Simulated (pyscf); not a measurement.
# Four-centre exchange: `[BH2][OH]` + `[ClH]` -> `[BH2][OH]` + `[ClH]`

Gas phase, singlet surface, charge 0. Bonds broken: O2–H7, H5–Cl6. Bonds formed: O2–H5, Cl6–H7. Optimised with ωB97X-D3(BJ)/def2-SVP in PySCF. Correlated levels are frozen-core, on RHF or UHF. ΔMP2 is the change of the MP2 total energy from the triple- to the quadruple-zeta basis.

Transition state (Å):

```xyz
7

B     -0.0969     1.0083    -0.3832
O     -0.3500    -0.2910    -0.0076
H      1.0516     1.3569    -0.3794
H     -1.0466     1.6778    -0.6839
H      0.1890    -1.1426     0.3494
Cl    -0.8251    -2.6326     0.8042
H     -1.1913    -0.9320     0.1498
```

One imaginary mode, 1301i cm⁻¹; descent along it reached the two sides named, in the forms told below.

```
bond    change  reactant side (Å)  saddle  product side
------  ------  -----------------  ------  ------------
O2–H7   breaks              0.965   1.069         1.924
H5–Cl6  breaks              1.293   1.859           3.9
O2–H5    forms              1.924   1.069         0.965
Cl6–H7   forms                3.9   1.859         1.293
```

Electronic energies relative to the separated reactants (kcal/mol):

```
level                             barrier  reaction energy  reverse barrier
--------------------------------  -------  ---------------  ---------------
ωB97X-D3(BJ)/def2-TZVP               31.8              0.0             31.8
PBE/def2-TZVP                        26.2              0.0             26.2
r²SCAN/def2-TZVP                     27.6              0.0             27.6
B3LYP-D3(BJ)/def2-TZVP               29.3              0.0             29.3
PBE0-D3(BJ)/def2-TZVP                28.2              0.0             28.2
M06-2X/def2-TZVP                     29.6              0.0             29.6
ωB97M-D3(BJ)/def2-TZVP               31.3              0.0             31.3
HF/def2-TZVP                         42.3              0.0             42.3
MP2/def2-QZVPP                       31.1              0.0             31.1
CCSD/def2-TZVPP                      36.6              0.0             36.6
CCSD(T)/def2-TZVPP                   34.8              0.0             34.8
CCSD(T)/def2-TZVPP + ΔMP2(QZVPP)     33.2              0.0             33.2
```

With CCSD(T)/def2-TZVPP + ΔMP2(QZVPP) energies and thermal terms (ideal gas, 1 atm, RRHO with modes under 100 cm⁻¹ raised to 100, one conformer, R ln 2 for rigid chiral ones), in kcal/mol:

| T (K) | ΔH‡ | ΔG‡ | ΔH | ΔG |
|---|---|---|---|---|
| 298 | 32.1 | 41.4 | 0.0 | 0.0 |
| 600 | 32.0 | 51.0 | 0.0 | 0.0 |
| 900 | 32.2 | 60.4 | 0.0 | 0.0 |
| 1200 | 32.6 | 69.7 | 0.0 | 0.0 |

On the reactant side the descent ends in a complex, 4.7 kcal/mol under the separated species and 36.5 kcal/mol under the saddle at ωB97X-D3(BJ)/def2-TZVP. On the product side the descent ends in a complex, 4.7 kcal/mol under the separated species and 36.5 kcal/mol under the saddle at ωB97X-D3(BJ)/def2-TZVP. The same reactants have a lower exit, to H₂B–Cl + H₂O (barrier +17.1 kcal/mol at ωB97M-D3(BJ), against +31.3 kcal/mol here). This is the saddle that the search found; another between the same sides may lie lower. The CCSD(T) − MP2 part came from the unnamed code, without density fitting, on the same reference.
